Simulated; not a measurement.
Species: C₂H₂, SMILES `C#C` (charge 0, multiplicity 1).

Task: Give a relaxed geometry from B3LYP-D3(BJ)/def2-TZVP.

Result: Linear acetylene, the end point of this relaxation (the atoms follow the SMILES, hydrogens last).
Cartesian coordinates (Å) in one orientation:
```xyz
4

C      0.584     0.126     0.200
C     -0.584    -0.126     0.273
H      1.620     0.351     0.136
H     -1.620    -0.351     0.337
```
